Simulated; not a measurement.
## Reading a saddle point

A first-order saddle point of C$_{2}$H$_{7}$Al, closed shell, PBE0-D4/def2-TZVP, with one imaginary mode of 796i cm⁻¹:

```xyz
10
angstrom
Al 0.0838 0.4131 0.0494
H 0.9647 0.2258 -1.5161
C -1.3971 0.7065 -0.9953
H 0.0820 -0.0110 -1.6555
C 0.8798 -0.6537 1.4686
H -2.4504 0.5758 -0.7499
H -1.2695 1.3654 -1.8565
H 0.1347 -0.8885 2.2339
H 1.2622 -1.5961 1.0664
H 1.7099 -0.1374 1.9554
```

Computed with an electronic-structure code (basis: def2-TZVPP and def2-QZVPP); correlated methods freeze the cores. Extrapolation: Hartree–Fock as exp(−7.88 √X), correlation as X^−2.97.

Q: Which contacts change along the imaginary mode, and what lies on either side? (A judgement: the text doesn't fix the answer.)

A: The calculation gives: The step is C₂H₇Al ([CH3][AlH][CH3]) → C₂H₅Al ([CH2][Al][CH3]) + H₂, with the molecules in contact on both sides. Shortening one way: H2–H4; lengthening the same way: Al1–H2, C3–H4.
```tsv
pair	one side (Å)	saddle (Å)	other side (Å)
H2–H4	3.33	0.92	0.77
Al1–H2	1.60	1.81	2.11
C3–H4	1.10	1.77	2.75
```

Q: Which side is lower, and how far does the saddle lie above each? (Judge from chemistry; the value comes from the calculation.)

A: The calculation gives: The side with Al1–H2, C3–H4 short is lower by 270.4 kJ/mol; the saddle lies 298.0 kJ/mol above it and 27.5 kJ/mol above the other (CCSD(T) at an estimated basis limit (MP2 extrapolated from triple and quadruple zeta, plus CCSD(T) − MP2 in triple zeta); electronic energies).

T1 diagnostic: at most 0.015. The restricted Hartree–Fock reference is unstable towards an unrestricted one at one or more of these structures.

Labels in which every atom is bracketed show which atoms are joined, not bond orders.

For scale, one of the runs: CCSD(T)/def2-TZVPP, 202 basis functions, launched by `dft run in.yaml --threads 2 --pin off --events-out ev --progress --plain --max-ram 4352MiB`. Hardware: 2 CPU threads of an Arm Neoverse V1, shared host. Wall time 53 s; peak host memory 2.4 GiB.
